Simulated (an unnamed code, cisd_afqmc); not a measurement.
System: Ge, charge 0, triplet.

Wanted: electron affinity (Ge- (quartet) against Ge (triplet)), in eV. Open shells are spin-unrestricted; no spin-orbit coupling. Cores are frozen in correlated methods (noble-gas shells, and filled d and f shells in the p block). No relativity. The Monte Carlo rows (phaseless AFQMC, CISD trial, step 0.005/hartree) carry one-sigma bars that omit the constraint's bias. Outlying blocks are dropped, and bars are widened where a walk drifts. Over all cases where full CI ran beside it in this data, AFQMC minus full CI had a median of +0.1 mEh and passed +0.4 mEh in a tenth of the cases. CBS(X,Y): correlation extrapolated as X^-3, Hartree-Fock from the larger set. A bracket is a step between two methods taken in the basis named.

Measured: 1.23 eV (pymatgen's periodic table).

| level | program | electron affinity (eV) | error against that value |
|---|---|---|---|
| MP2/aug-cc-pVQZ | unnamed code | 1.36 | 0.13 |
| CCSD/aug-cc-pVQZ | unnamed code | 1.32 | 0.09 |
| CCSD(T)/aug-cc-pVQZ | unnamed code | 1.38 | 0.15 |
| CCSDT(Q)/aug-cc-pVDZ | unnamed code | 1.28 | 0.05 |
| CCSDT(Q)/aug-cc-pVQZ | unnamed code | 1.39 | 0.16 |
| CCSDTQ/aug-cc-pVDZ | unnamed code | 1.28 | 0.05 |
| AFQMC/CISD/aug-cc-pVDZ | cisd_afqmc | 1.27 ± 0.01 | 0.04 |
| CCSD(T)/CBS(aug-cc-pVTZ,aug-cc-pVQZ) + [AFQMC/CISD - CCSD(T)]/aug-cc-pVQZ | unnamed code + cisd_afqmc | 1.40 ± 0.01 | 0.17 |
| CCSD(T)/CBS(aug-cc-pVTZ,aug-cc-pVQZ) + [CCSDT(Q) - CCSD(T)]/aug-cc-pVQZ + [CCSDTQ - CCSDT(Q)]/aug-cc-pVTZ | unnamed code | 1.40 | 0.17 |

The highest level lies above the measured value mainly because spin-orbit coupling is left out. It lowers the neutral atom's ground level (³P₀) below the average of its ³P term, but does not split the anion's ⁴S term to first order, so including it would reduce the electron affinity. Scalar relativity and core correlation are missing too.

The unnamed code is a first-principles code.
